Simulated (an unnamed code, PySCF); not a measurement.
System: dichloromethane, CH$_{2}$Cl$_{2}$, net charge 0, singlet state. SMILES: C(Cl)Cl
Geometry from a B3LYP-D3(BJ)/def2-TZVP (unnamed code) optimisation:
```
C
H 1 1.0832
H 1 1.0832 2 111.91
Cl 1 1.7804 2 108.02 3 118.77
Cl 1 1.7804 2 108.02 3 -118.77
```

MP2/6-31G* beside other levels, property by property. Conventions: frozen cores in correlated levels; 6-31G* and kin with 6d, 5d where marked; UHF or UKS for open shells; no spin-orbit coupling; atomisation electronic, to ground-state atoms; non-relativistic; dispersion terms only where a functional's name holds one. CBS marks a two-point X^-3 extrapolation of the correlation energy; Hartree-Fock from the larger set. [CCSD(T)-MP2]/basis is that difference in the basis named. First-principles rows: single points at B3LYP-D3(BJ) geometries (unnamed code), with unscaled harmonic terms from B3LYP/6-31G* at its own minima, enthalpies of formation by atomisation with measured atoms. Anions need diffuse functions, which STO-3G, LANL2DZ, def2-SVP, cc-pVDZ and Pople sets without + lack.

Measured values: Active Thermochemical Tables 1.112 (ions: stationary electron), as tabulated in the package chemicals; they hold spin-orbit and core effects, anharmonicity. Coupled cluster (unnamed code) is a level with limits of its own, used here on species with T1 under 0.025 (0.045 for open shells) and stable references: RI-MP2/CBS(aug-cc-pV(T+d)Z,aug-cc-pV(Q+d)Z)+[CCSD(T)-MP2]/aug-cc-pV(T+d)Z.

| property | MP2/6-31G* (unnamed code) | PBE/6-31G* (unnamed code) | B3LYP/STO-3G (unnamed code) | M06-2X/6-31G* (5d) (PySCF) | to compare with |
|---|---|---|---|---|---|
| atomisation energy (kcal/mol) | 339.8 | 379.1 | 417.3 | 368.6 | 371.4 coupled cluster |
| C-H bond dissociation enthalpy at 298 K, to Cl[CH]Cl + H atom (kcal/mol) | 88.3 | 92.1 | 123.1 | 96.9 | 96.6 coupled cluster |
| enthalpy of formation at 298 K (kcal/mol) | 7.6 | -31.7 | -69.9 | -21.2 | -22.6 measured |
| deprotonation enthalpy (C-H bond) at 298 K, to Cl[CH-]Cl + H+ (kcal/mol) | 389.8 | 383.4 | 440.0 | 382.7 | 376.8 coupled cluster |

As the rows show:
- atomisation energy: MP2/6-31G* lies 31.6 kcal/mol below coupled cluster.
- C-H bond dissociation enthalpy at 298 K, to Cl[CH]Cl + H atom: MP2/6-31G* lies 8.3 kcal/mol below coupled cluster.
- enthalpy of formation at 298 K: MP2/6-31G* lies 30.2 kcal/mol above the measured value.
- deprotonation enthalpy (C-H bond) at 298 K, to Cl[CH-]Cl + H+: MP2/6-31G* lies 13.0 kcal/mol above coupled cluster.

The properties are those with a value to compare with, at most eight drawn at random. No case is left out for the size of its miss. Left out are saddle points of the reference geometry, anions that the best level run finds unbound, excited spin states, species near biochemistry, cases with under five habitual levels, runs that failed or whose electronic state is in doubt, and table entries that another table contradicts.
